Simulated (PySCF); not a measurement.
# SiH₄O: electronic excitations at several levels of theory

Aim: compute the electronic excitations of SiH₄O (`O[SiH3]`) at several levels, and see how far they spread and what each costs.

The runs use PySCF 2.14.0, with density-fitted response routines of our own; the level of theory stands in each step. All values are computed, except where a source is named. Atoms count from 0, in the outputs and in this text.

## Step 1: The molecule as given

6 atoms, charge 0, multiplicity 1; geometry from: GFN2-xTB. The atoms were then displaced at random by about 0.01 Å, so the start is not that level's minimum.

Bonds of the start (Å): O0–Si1 1.65, O0–H2 0.93, Si1–H3 1.45, Si1–H4 1.47, Si1–H5 1.45.

## Step 2: Optimising the geometry at PBE0-D3(BJ)/def2-SVP

The job: settings as JSON, then the geometry in Å.

```
{"job": {"xc": "PBE0", "basis": "def2-SVP", "d3": "d3bj", "grid": 1, "shake": 0.01, "kind": "geom"}, "charge": 0, "multiplicity": 1}
O      1.128980    -0.202560     0.486270
Si    -0.429690     0.045030    -0.010770
H      1.820620    -0.198670    -0.135810
H     -0.793120    -1.014610    -0.931550
H     -0.556390     1.330560    -0.704380
H     -1.146240     0.010240     1.251580
```

Command:

```console
$ OMP_NUM_THREADS=1 python probes_run.py task.json out
```

This one command runs all jobs of the session in turn.

What it wrote:

```text
step   0  E = -366.78150643  max force = 0.026210
step   1  E = -366.78555688  max force = 0.007690
step   2  E = -366.78571640  max force = 0.001707
step   3  E = -366.78572383  max force = 0.000261
optimisation converged
```

Wall time 2.7 s (1 thread of Arm Neoverse V1, shared host); peak memory 0.28 GiB.

Along the way:

| step | energy from step 0 (eV) | largest force component (eV/Å) |
| --- | --- | --- |
| 0 | 0.0000 | 1.3478 |
| 1 | -0.1102 | 0.3954 |
| 2 | -0.1146 | 0.0878 |
| 3 | -0.1148 | 0.0134 |

Close pairs (by a distance rule), those that changed most:

| bond | before (Å) | after (Å) | change (Å) |
| --- | --- | --- | --- |
| Si1–H3 | 1.450 | 1.497 | +0.047 |
| Si1–H5 | 1.452 | 1.487 | +0.035 |
| Si1–H4 | 1.466 | 1.498 | +0.031 |
| O0–H2 | 0.930 | 0.961 | +0.031 |
| O0–Si1 | 1.655 | 1.666 | +0.011 |

The final coordinates are the input of the step that follows.

| at the end point | value |
| --- | --- |
| point group (found at 0.08 Å tolerance) | Cs |
| rotational constants (GHz, main isotopes) | 76.299, 13.589, 13.327 |
| dipole moment (D) | 1.40 |

## Step 3: Ultraviolet spectrum: CAM-B3LYP/def2-SVPD

The job: settings as JSON, then the geometry in Å.

```
{"job": {"kind": "uv", "xc": "CAM-B3LYP", "basis": "def2-SVPD", "ip": true}, "charge": 0, "multiplicity": 1}
O      1.366451    -0.081325     0.520147
Si    -0.205299     0.132651     0.012406
H      2.047448    -0.059532    -0.157362
H     -0.642299    -0.947137    -0.928514
H     -0.394921     1.445709    -0.682470
H     -1.048795     0.093064     1.236899
```

With the program's defaults for keys left out, this is: TDDFT CAM-B3LYP/def2-SVPD, vertical, gas phase, core orbitals frozen in the response.

What it wrote:

```text
coarse grid: 5192 points
cycle   1  E = -366.8516372940  dE = -7.618e-02  |g| = 6.428e-01  |ddm| = 2.284e+00
cycle   2  E = -366.7801988290  dE =  7.144e-02  |g| = 9.018e-01  |ddm| = 1.129e+00
cycle   3  E = -366.9312936988  dE = -1.511e-01  |g| = 3.416e-02  |ddm| = 6.181e-01
cycle   4  E = -366.9315617704  dE = -2.681e-04  |g| = 6.594e-03  |ddm| = 6.705e-02
cycle   5  E = -366.9315732882  dE = -1.152e-05  |g| = 8.518e-04  |ddm| = 1.531e-02
cycle   6  E = -366.9315735739  dE = -2.856e-07  |g| = 2.299e-04  |ddm| = 2.943e-03
final grid: 44624 points
cycle   7  E = -366.9851986712  dE = -5.645e-06  |g| = 5.335e-04  |ddm| = 1.230e-02
cycle   8  E = -366.9851987458  dE = -7.465e-08  |g| = 3.253e-04  |ddm| = 1.250e-03
cycle   9  E = -366.9851987605  dE = -1.462e-08  |g| = 1.984e-04  |ddm| = 3.852e-04
cycle  10  E = -366.9851987681  dE = -7.648e-09  |g| = 1.524e-05  |ddm| = 1.476e-04
cycle  11  E = -366.9851987682  dE = -1.010e-10  |g| = 4.249e-06  |ddm| = 2.558e-05
converged SCF energy = -366.9851987682

Static polarisability (au): isotropic 33.340, principal 32.829 33.126 34.066

Singlet excitations
state   eV       nm        f      main configurations
  1   7.1291    173.9   0.00264   H->L 0.94
  2   7.9014    156.9   0.01190   H-1->L 0.91
  3   8.5275    145.4   0.03351   H->L+1 0.85
  4   8.8712    139.8   0.01995   H->L+2 0.69, H->L+3 0.17, H-1->L+4 0.10
  5   8.9769    138.1   0.09585   H-2->L 0.43, H->L+3 0.35, H->L+2 0.09
  6   9.0898    136.4   0.05582   H-1->L+1 0.81, H-3->L 0.11
  7   9.2816    133.6   0.02496   H->L+4 0.36, H-3->L 0.36, H-1->L+2 0.11
  8   9.5095    130.4   0.19669   H->L+4 0.57, H-3->L 0.21
  9   9.6637    128.3   0.00054   H-2->L 0.44, H->L+3 0.34
 10   9.8381    126.0   0.11497   H-1->L+4 0.75

Triplet excitations (Tamm-Dancoff, eV): 6.7482 7.4454 8.1299 8.2740
Vertical ionisation energy (delta-SCF) = 11.4516 eV
```

Wall time 7.9 s (1 thread of Arm Neoverse V1, shared host); peak memory 0.36 GiB.

The orbitals next to the gap, with their largest atomic shares:

| orbital | eV | atoms |
| --- | --- | --- |
| HOMO−3 | -12.42 | O0 58 %, Si1 21 %, H5 14 % |
| HOMO−2 | -12.33 | O0 49 %, Si1 24 %, H3 11 % |
| HOMO−1 | -10.81 | Si1 33 %, H5 24 %, O0 22 % |
| HOMO | -10.21 | O0 40 %, Si1 25 %, H3 16 % |
| LUMO | 0.65 | Si1 33 %, O0 31 %, H2 15 % |
| LUMO+1 | 1.44 | Si1 58 %, H4 13 %, H3 13 % |
| LUMO+2 | 2.30 | Si1 48 %, O0 16 %, H4 14 % |

With each of the 10 states as a Gaussian band of 0.4 eV half-width at 1/e, the curve within the window shown has maxima at 130 nm (ε 13,000) L/(mol cm). Beyond the last state computed it falls off for lack of states. The curve at chosen wavelengths:

```
 nm  ε (L/mol/cm)
122          3345
125          7873
127         10662
130         12553
133         11867
135         10863
138          8935
141          6395
143          4703
146          2742
149          1559
151          1108
154           758
157           589
160           443
162           345
165           224
168           156
170           136
173           121
176           105
178            90
181            64
184            39
186            26
189            13
```

Further results of this job:

| property | computed |
| --- | --- |
| dipole moment (D) | 1.35 |
| polarisability (Å³) | 4.94 |
| HOMO–LUMO gap (eV) | 10.86 |
| −ε(HOMO) (eV) | 10.21 |

## Step 4: TDDFT and polarisability: wB97X-D/def2-SVPD

The job, as its differences from that of step 3:

```diff
@@ -1,2 +1,2 @@
-{"job": {"kind": "uv", "xc": "CAM-B3LYP", "basis": "def2-SVPD", "ip": true}, "charge": 0, "multiplicity": 1}
+{"job": {"kind": "uv", "xc": "wB97X-D", "basis": "def2-SVPD", "ip": true}, "charge": 0, "multiplicity": 1}
 O      1.366451    -0.081325     0.520147
```

Level: TDDFT wB97X-D/def2-SVPD, vertical, gas phase, core orbitals frozen in the response.

What it wrote:

```text
coarse grid: 5192 points
cycle   1  E = -366.8461194218  dE = -9.924e-02  |g| = 6.364e-01  |ddm| = 2.250e+00
cycle   2  E = -366.8097993320  dE =  3.632e-02  |g| = 7.931e-01  |ddm| = 1.078e+00
cycle   3  E = -366.9251897739  dE = -1.154e-01  |g| = 3.166e-02  |ddm| = 5.356e-01
cycle   4  E = -366.9254513059  dE = -2.615e-04  |g| = 6.601e-03  |ddm| = 8.706e-02
cycle   5  E = -366.9254669732  dE = -1.567e-05  |g| = 8.678e-04  |ddm| = 2.791e-02
cycle   6  E = -366.9254674781  dE = -5.049e-07  |g| = 2.355e-04  |ddm| = 5.815e-03
final grid: 44624 points
cycle   7  E = -366.9782079900  dE = -2.479e-05  |g| = 2.547e-03  |ddm| = 4.956e-02
cycle   8  E = -366.9782085355  dE = -5.455e-07  |g| = 2.530e-03  |ddm| = 7.673e-03
cycle   9  E = -366.9782096869  dE = -1.151e-06  |g| = 3.529e-04  |ddm| = 1.830e-03
cycle  10  E = -366.9782097311  dE = -4.422e-08  |g| = 7.916e-05  |ddm| = 8.637e-04
cycle  11  E = -366.9782097346  dE = -3.505e-09  |g| = 1.534e-05  |ddm| = 2.162e-04
cycle  12  E = -366.9782097348  dE = -1.764e-10  |g| = 3.163e-06  |ddm| = 3.655e-05
converged SCF energy = -366.9782097348

Static polarisability (au): isotropic 33.336, principal 32.805 33.072 34.132

Singlet excitations
state   eV       nm        f      main configurations
  1   7.2912    170.0   0.00230   H->L 0.94
  2   8.0521    154.0   0.01406   H-1->L 0.91
  3   8.6878    142.7   0.04004   H->L+1 0.85
  4   8.9334    138.8   0.01605   H->L+2 0.77, H-1->L+3 0.10, H->L+4 0.09
  5   9.1572    135.4   0.11023   H-2->L 0.50, H->L+4 0.33
  6   9.2395    134.2   0.07667   H-1->L+1 0.79, H-3->L 0.11
  7   9.3983    131.9   0.00652   H->L+3 0.58, H-3->L 0.23, H-1->L+1 0.08
  8   9.6290    128.8   0.20953   H->L+3 0.36, H-3->L 0.35, H-1->L+2 0.14
  9   9.8287    126.1   0.00130   H->L+4 0.45, H-2->L 0.36
 10   9.9227    125.0   0.12850   H-1->L+3 0.72, H->L+2 0.08

Triplet excitations (Tamm-Dancoff, eV): 6.9799 7.6680 8.4336 8.5098
Vertical ionisation energy (delta-SCF) = 11.4117 eV
```

Wall time 7.2 s (1 thread of Arm Neoverse V1, shared host); peak memory 0.36 GiB.

Key values: HOMO -10.70 eV, LUMO 1.60 eV; lowest singlet 7.29 eV.

## Step 5: TDDFT and polarisability: LC-wPBE/def2-SVPD

The job, as its differences from that of step 4:

```diff
@@ -1,2 +1,2 @@
-{"job": {"kind": "uv", "xc": "wB97X-D", "basis": "def2-SVPD", "ip": true}, "charge": 0, "multiplicity": 1}
+{"job": {"kind": "uv", "xc": "LC-wPBE", "basis": "def2-SVPD", "ip": true}, "charge": 0, "multiplicity": 1}
 O      1.366451    -0.081325     0.520147
```

With the program's defaults for keys left out, this is: TDDFT LC-wPBE/def2-SVPD, vertical, gas phase, core orbitals frozen in the response.

What it wrote:

```text
coarse grid: 5192 points
cycle   1  E = -366.7310803043  dE = -1.270e-01  |g| = 6.169e-01  |ddm| = 2.240e+00
cycle   2  E = -366.7228453061  dE =  8.235e-03  |g| = 6.850e-01  |ddm| = 9.393e-01
cycle   3  E = -366.8069858412  dE = -8.414e-02  |g| = 3.606e-02  |ddm| = 4.360e-01
cycle   4  E = -366.8073393791  dE = -3.535e-04  |g| = 7.184e-03  |ddm| = 9.150e-02
cycle   5  E = -366.8073609292  dE = -2.155e-05  |g| = 9.279e-04  |ddm| = 3.361e-02
cycle   6  E = -366.8073614959  dE = -5.667e-07  |g| = 2.352e-04  |ddm| = 6.125e-03
final grid: 44624 points
cycle   7  E = -366.8733928915  dE = -1.182e-05  |g| = 1.161e-03  |ddm| = 1.631e-02
cycle   8  E = -366.8733933049  dE = -4.134e-07  |g| = 3.488e-04  |ddm| = 1.943e-03
cycle   9  E = -366.8733933422  dE = -3.730e-08  |g| = 1.871e-04  |ddm| = 7.608e-04
cycle  10  E = -366.8733933508  dE = -8.567e-09  |g| = 8.734e-05  |ddm| = 2.771e-04
cycle  11  E = -366.8733933528  dE = -2.007e-09  |g| = 1.023e-05  |ddm| = 1.069e-04
cycle  12  E = -366.8733933528  dE = -6.685e-11  |g| = 1.879e-06  |ddm| = 2.759e-05
converged SCF energy = -366.8733933528

Static polarisability (au): isotropic 32.766, principal 32.225 32.506 33.566

Singlet excitations
state   eV       nm        f      main configurations
  1   7.5130    165.0   0.00236   H->L 0.84, H->L+1 0.09
  2   8.3009    149.4   0.01509   H-1->L 0.76, H-1->L+1 0.11
  3   9.0067    137.7   0.02027   H->L+1 0.60, H-2->L 0.10
  4   9.1310    135.8   0.00963   H->L+2 0.56, H->L+3 0.23, H-1->L+4 0.13
  5   9.4066    131.8   0.16014   H-2->L 0.36, H->L+3 0.22, H->L+1 0.21
  6   9.5397    130.0   0.04552   H-1->L+1 0.41, H-3->L 0.26, H-1->L+2 0.08
  7   9.7401    127.3   0.05300   H-1->L+1 0.35, H->L+4 0.31, H-3->L 0.14
  8   9.9253    124.9   0.26376   H->L+4 0.54, H-3->L 0.21
  9  10.1829    121.8   0.13547   H-1->L+4 0.69, H->L+2 0.17
 10  10.3341    120.0   0.13432   H-1->L+2 0.56, H-1->L+3 0.25

Triplet excitations (Tamm-Dancoff, eV): 7.0333 7.6940 8.3452 8.5153
Vertical ionisation energy (delta-SCF) = 11.6495 eV
```

Run time: 11 s. Hardware: 1 thread of Arm Neoverse V1, shared host; peak memory 0.36 GiB.

Key values: HOMO -11.57 eV, LUMO 1.82 eV; lowest singlet 7.51 eV.

## Step 6: TDDFT and polarisability: PBE0/6-31G*

The job, as its differences from that of step 5:

```diff
@@ -1,2 +1,2 @@
-{"job": {"kind": "uv", "xc": "LC-wPBE", "basis": "def2-SVPD", "ip": true}, "charge": 0, "multiplicity": 1}
+{"job": {"kind": "uv", "xc": "PBE0", "basis": "6-31G*"}, "charge": 0, "multiplicity": 1}
 O      1.366451    -0.081325     0.520147
```

Method: TDDFT PBE0/6-31G*, vertical, gas phase, core orbitals frozen in the response.

What it wrote:

```text
coarse grid: 5192 points
cycle   1  E = -366.8488246010  dE = -2.057e-02  |g| = 6.648e-01  |ddm| = 1.937e+00
cycle   2  E = -366.7090043192  dE =  1.398e-01  |g| = 1.066e+00  |ddm| = 1.273e+00
cycle   3  E = -366.9324555142  dE = -2.235e-01  |g| = 4.152e-02  |ddm| = 8.797e-01
cycle   4  E = -366.9328787592  dE = -4.232e-04  |g| = 7.214e-03  |ddm| = 4.844e-02
cycle   5  E = -366.9328911165  dE = -1.236e-05  |g| = 9.279e-04  |ddm| = 6.916e-03
cycle   6  E = -366.9328913794  dE = -2.629e-07  |g| = 1.938e-04  |ddm| = 1.476e-03
final grid: 44624 points
cycle   7  E = -366.9074453561  dE = -3.969e-06  |g| = 2.765e-03  |ddm| = 5.771e-03
cycle   8  E = -366.9074435590  dE =  1.797e-06  |g| = 4.145e-03  |ddm| = 4.652e-03
cycle   9  E = -366.9074467781  dE = -3.219e-06  |g| = 6.259e-05  |ddm| = 2.846e-03
cycle  10  E = -366.9074467791  dE = -9.768e-10  |g| = 1.559e-05  |ddm| = 6.997e-05
converged SCF energy = -366.9074467791

Static polarisability (au): isotropic 24.059, principal 23.208 23.616 25.355

Singlet excitations
state   eV       nm        f      main configurations
  1   7.2447    171.1   0.00640   H->L 0.99
  2   8.1110    152.9   0.01238   H-1->L 0.98
  3   9.3730    132.3   0.01878   H-2->L 0.91
  4   9.3877    132.1   0.01238   H->L+1 0.92
  5   9.5325    130.1   0.04147   H-3->L 0.79, H->L+2 0.18
  6  10.0800    123.0   0.00039   H->L+3 0.83
  7  10.2006    121.5   0.08968   H->L+2 0.41, H-1->L+1 0.39, H-3->L 0.13
  8  10.5177    117.9   0.00913   H-1->L+2 0.78, H->L+4 0.09
  9  10.6444    116.5   0.06764   H-1->L+1 0.47, H->L+2 0.30, H-1->L+3 0.09
 10  11.0840    111.9   0.06714   H->L+4 0.70, H-2->L+1 0.21

Triplet excitations (Tamm-Dancoff, eV): 6.8191 7.6051 8.6836 8.7674
```

Run time: 1.3 s. Hardware: 1 thread of Arm Neoverse V1, shared host; peak memory 0.36 GiB.

This run: HOMO -8.49 eV, LUMO 0.49 eV; lowest singlet 7.24 eV.

## Step 7: Ultraviolet spectrum: PBE0/def2-SVP

The job, as its differences from that of step 6:

```diff
@@ -1,2 +1,2 @@
-{"job": {"kind": "uv", "xc": "PBE0", "basis": "6-31G*"}, "charge": 0, "multiplicity": 1}
+{"job": {"kind": "uv", "xc": "PBE0", "basis": "def2-SVP"}, "charge": 0, "multiplicity": 1}
 O      1.366451    -0.081325     0.520147
```

Level: TDDFT PBE0/def2-SVP, vertical, gas phase, core orbitals frozen in the response.

What it wrote:

```text
coarse grid: 5192 points
cycle   1  E = -366.6491676118  dE = -2.973e-02  |g| = 6.655e-01  |ddm| = 2.105e+00
cycle   2  E = -366.5092057284  dE =  1.400e-01  |g| = 1.067e+00  |ddm| = 1.347e+00
cycle   3  E = -366.7322253843  dE = -2.230e-01  |g| = 4.356e-02  |ddm| = 9.357e-01
cycle   4  E = -366.7326956855  dE = -4.703e-04  |g| = 7.070e-03  |ddm| = 5.133e-02
cycle   5  E = -366.7327066999  dE = -1.101e-05  |g| = 8.471e-04  |ddm| = 7.031e-03
cycle   6  E = -366.7327069074  dE = -2.075e-07  |g| = 1.818e-04  |ddm| = 1.421e-03
final grid: 44624 points
cycle   7  E = -366.7835155869  dE = -5.321e-06  |g| = 3.770e-03  |ddm| = 8.692e-03
cycle   8  E = -366.7835121891  dE =  3.398e-06  |g| = 5.693e-03  |ddm| = 6.752e-03
cycle   9  E = -366.7835182347  dE = -6.046e-06  |g| = 7.784e-05  |ddm| = 4.059e-03
cycle  10  E = -366.7835182366  dE = -1.842e-09  |g| = 2.750e-05  |ddm| = 1.251e-04
cycle  11  E = -366.7835182368  dE = -2.228e-10  |g| = 3.410e-06  |ddm| = 3.836e-05
converged SCF energy = -366.7835182368

Static polarisability (au): isotropic 26.831, principal 25.983 26.404 28.106

Singlet excitations
state   eV       nm        f      main configurations
  1   7.4210    167.1   0.00139   H->L 0.99
  2   8.2398    150.5   0.01191   H-1->L 0.98
  3   9.2062    134.7   0.00903   H->L+1 0.89
  4   9.4733    130.9   0.05515   H-2->L 0.56, H->L+3 0.27
  5   9.6135    129.0   0.00588   H-3->L 0.57, H->L+2 0.35
  6   9.8024    126.5   0.00016   H->L+3 0.46, H-2->L 0.40, H->L+4 0.11
  7  10.0461    123.4   0.11489   H-3->L 0.31, H-1->L+1 0.30, H->L+2 0.28
  8  10.2052    121.5   0.00293   H->L+4 0.52, H-1->L+2 0.38
  9  10.4519    118.6   0.16981   H-1->L+2 0.30, H->L+4 0.18, H-1->L+1 0.13
 10  10.4722    118.4   0.15777   H-1->L+1 0.30, H-1->L+2 0.14, H->L+2 0.13

Triplet excitations (Tamm-Dancoff, eV): 6.9560 7.6731 8.5179 8.6701
```

It took 1.5 s on 1 thread of Arm Neoverse V1, shared host; peak memory 0.36 GiB.

Key values: HOMO -8.55 eV, LUMO 0.63 eV; lowest singlet 7.42 eV.

## Step 8: TDDFT and polarisability: PBE0/def2-TZVP

The job, as its differences from that of step 7:

```diff
@@ -1,2 +1,2 @@
-{"job": {"kind": "uv", "xc": "PBE0", "basis": "def2-SVP"}, "charge": 0, "multiplicity": 1}
+{"job": {"kind": "uv", "xc": "PBE0", "basis": "def2-TZVP"}, "charge": 0, "multiplicity": 1}
 O      1.366451    -0.081325     0.520147
```

Level: TDDFT PBE0/def2-TZVP, vertical, gas phase, core orbitals frozen in the response.

What it wrote:

```text
coarse grid: 5192 points
cycle   1  E = -366.9023100873  dE = -3.349e-02  |g| = 6.983e-01  |ddm| = 1.649e+00
cycle   2  E = -366.7355131078  dE =  1.668e-01  |g| = 1.168e+00  |ddm| = 9.784e-01
cycle   3  E = -366.9871857018  dE = -2.517e-01  |g| = 5.079e-02  |ddm| = 6.865e-01
cycle   4  E = -366.9877424165  dE = -5.567e-04  |g| = 9.819e-03  |ddm| = 3.674e-02
cycle   5  E = -366.9877593730  dE = -1.696e-05  |g| = 1.270e-03  |ddm| = 5.888e-03
cycle   6  E = -366.9877597870  dE = -4.140e-07  |g| = 2.879e-04  |ddm| = 1.286e-03
final grid: 44624 points
cycle   7  E = -366.9870576121  dE = -1.213e-05  |g| = 3.383e-03  |ddm| = 6.642e-03
cycle   8  E = -366.9870551039  dE =  2.508e-06  |g| = 5.027e-03  |ddm| = 3.711e-03
cycle   9  E = -366.9870593496  dE = -4.246e-06  |g| = 2.737e-04  |ddm| = 2.440e-03
cycle  10  E = -366.9870593620  dE = -1.235e-08  |g| = 3.871e-05  |ddm| = 1.442e-04
cycle  11  E = -366.9870593622  dE = -2.216e-10  |g| = 4.834e-06  |ddm| = 2.561e-05
converged SCF energy = -366.9870593622

Static polarisability (au): isotropic 30.492, principal 29.980 30.425 31.071

Singlet excitations
state   eV       nm        f      main configurations
  1   7.0850    175.0   0.00302   H->L 0.99
  2   7.8261    158.4   0.00916   H-1->L 0.98
  3   8.8803    139.6   0.00831   H->L+1 0.91
  4   9.0229    137.4   0.01754   H-2->L 0.71, H->L+4 0.27
  5   9.2354    134.2   0.01541   H-3->L 0.60, H->L+2 0.35
  6   9.3825    132.1   0.04241   H->L+4 0.60, H-2->L 0.21, H->L+3 0.12
  7   9.5590    129.7   0.06262   H->L+3 0.75, H->L+4 0.10
  8   9.6355    128.7   0.10287   H->L+2 0.54, H-3->L 0.30
  9   9.7763    126.8   0.02502   H-1->L+1 0.88
 10   9.9880    124.1   0.15552   H-1->L+2 0.70, H-2->L+1 0.14, H->L+3 0.08

Triplet excitations (Tamm-Dancoff, eV): 6.6702 7.3056 8.2194 8.3456
```

It took 2.7 s on 1 thread of Arm Neoverse V1, shared host; peak memory 0.37 GiB.

In short: HOMO -8.73 eV, LUMO 0.01 eV; lowest singlet 7.08 eV.

## Step 9: TDDFT and polarisability: PBE0/aug-cc-pVDZ

The job, as its differences from that of step 8:

```diff
@@ -1,2 +1,2 @@
-{"job": {"kind": "uv", "xc": "PBE0", "basis": "def2-TZVP"}, "charge": 0, "multiplicity": 1}
+{"job": {"kind": "uv", "xc": "PBE0", "basis": "aug-cc-pVDZ"}, "charge": 0, "multiplicity": 1}
 O      1.366451    -0.081325     0.520147
```

With the program's defaults for keys left out, this is: TDDFT PBE0/aug-cc-pVDZ, vertical, gas phase, core orbitals frozen in the response.

What it wrote:

```text
coarse grid: 5192 points
cycle   1  E = -366.8612888285  dE = -7.624e-03  |g| = 6.494e-01  |ddm| = 4.651e+00
cycle   2  E = -366.6962639580  dE =  1.650e-01  |g| = 1.115e+00  |ddm| = 2.085e+00
cycle   3  E = -366.9408543890  dE = -2.446e-01  |g| = 4.334e-02  |ddm| = 1.316e+00
cycle   4  E = -366.9413203320  dE = -4.659e-04  |g| = 8.360e-03  |ddm| = 1.213e-01
cycle   5  E = -366.9413372383  dE = -1.691e-05  |g| = 1.012e-03  |ddm| = 1.687e-02
cycle   6  E = -366.9413375690  dE = -3.307e-07  |g| = 2.023e-04  |ddm| = 3.027e-03
final grid: 44624 points
cycle   7  E = -366.9456433380  dE = -5.370e-06  |g| = 2.848e-03  |ddm| = 3.482e-02
cycle   8  E = -366.9456411040  dE =  2.234e-06  |g| = 4.472e-03  |ddm| = 9.305e-03
cycle   9  E = -366.9456448280  dE = -3.724e-06  |g| = 1.284e-04  |ddm| = 5.473e-03
cycle  10  E = -366.9456448322  dE = -4.227e-09  |g| = 3.664e-05  |ddm| = 3.849e-04
cycle  11  E = -366.9456448326  dE = -4.019e-10  |g| = 3.120e-06  |ddm| = 1.054e-04
converged SCF energy = -366.9456448326

Static polarisability (au): isotropic 33.980, principal 33.415 33.758 34.768

Singlet excitations
state   eV       nm        f      main configurations
  1   6.7679    183.2   0.00286   H->L 0.97
  2   7.5497    164.2   0.00882   H-1->L 0.96
  3   7.8404    158.1   0.05162   H->L+1 0.96
  4   8.3437    148.6   0.02438   H->L+2 0.88
  5   8.4896    146.0   0.07337   H-1->L+1 0.91
  6   8.5074    145.7   0.02211   H->L+4 0.82, H-2->L 0.11
  7   8.6866    142.7   0.00934   H->L+3 0.82
  8   8.8848    139.5   0.03856   H-2->L 0.61, H->L+6 0.22
  9   8.9464    138.6   0.02019   H->L+5 0.77, H-3->L 0.09
 10   8.9964    137.8   0.00636   H->L+6 0.56, H-2->L 0.23, H->L+4 0.10

Triplet excitations (Tamm-Dancoff, eV): 6.4288 7.1418 7.5605 7.9334
```

Wall time 2.5 s (1 thread of Arm Neoverse V1, shared host); peak memory 0.37 GiB.

Key values: HOMO -8.70 eV, LUMO -0.49 eV; lowest singlet 6.77 eV.

(Continued in part 2 of 2.)
